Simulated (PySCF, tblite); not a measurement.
Isomers of C4H5FN (doublet state), one GFN2-xTB conformer each. Single-point energies are computed at B3LYP/pcH-1 (PySCF, gas phase, no added dispersion term), electronic only. GFN2-xTB treats the open shell by occupation alone, and not every SCF solution was tested for stability.

```
             SMILES  GFN2-xTB relative energy (kcal/mol)
  F[CH]C[C@@H]1C=N1                                 18.5
F/C=C/[C@@H]1[CH]N1                                  8.1
 F/C=C/[C@@H]1C[N]1                                  0.0
```

Conformers: `[F:1][CH:2][CH2:3][C@@H:4]1[CH:5]=[N:6]1` (doublet state) with F1–C2–C3–C4 73°, C2–C3–C4–C5 -84°; `[F:1]/[CH:2]=[CH:3]/[C@@H:4]1[CH:5][NH:6]1` (doublet state) with C2–C3–C4–C5 23°; `[F:1]/[CH:2]=[CH:3]/[C@@H:4]1[CH2:5][N:6]1` (doublet state) with C2–C3–C4–C5 48°.

Q: What does B3LYP/pcH-1 give for the same structures?

A: 
```json
{"SMILES": "F/C=C/[C@@H]1C[N]1", "B3LYP/pcH-1 E (Eh)": "-309.91491", "B3LYP/pcH-1 (kcal/mol)": "0.0", "GFN2-xTB (kcal/mol)": "0.0", "point group": "C1"}
{"SMILES": "F[CH]C[C@@H]1C=N1", "B3LYP/pcH-1 E (Eh)": "-309.89602", "B3LYP/pcH-1 (kcal/mol)": "11.9", "GFN2-xTB (kcal/mol)": "18.5", "point group": "C1"}
{"SMILES": "F/C=C/[C@@H]1[CH]N1", "B3LYP/pcH-1 E (Eh)": "-309.89600", "B3LYP/pcH-1 (kcal/mol)": "11.9", "GFN2-xTB (kcal/mol)": "8.1", "point group": "C1"}
```

Both levels put the same isomer lowest; measured from each level's own lowest isomer, the values differ by up to 6.6 kcal/mol (F[CH]C[C@@H]1C=N1: 18.5 against 11.9). As drawn, the highest has an N–H bond, which the lowest lacks. Neighbours under 5.0 kcal/mol apart (F[CH]C[C@@H]1C=N1 and F/C=C/[C@@H]1[CH]N1) can change places with a better method, another conformer or zero-point energy.

Q: What happens when harmonic zero-point energies from GFN2-xTB frequencies are added?

A: 
```
             SMILES  ZPE (kcal/mol)  electronic (kcal/mol)  with ZPE (kcal/mol)
 F/C=C/[C@@H]1C[N]1            49.5                    0.0                  0.0
  F[CH]C[C@@H]1C=N1            49.3                   11.9                 11.6
F/C=C/[C@@H]1[CH]N1            49.9                   11.9                 12.3
```

The zero-point energies span 0.6 kcal/mol. The order is unchanged.

Wall times with 11 atoms in the input: PySCF (3 runs), 22 to 33 s each. They ran on one thread of various Arm Neoverse and Intel Xeon processors. The hosts were shared with other jobs.
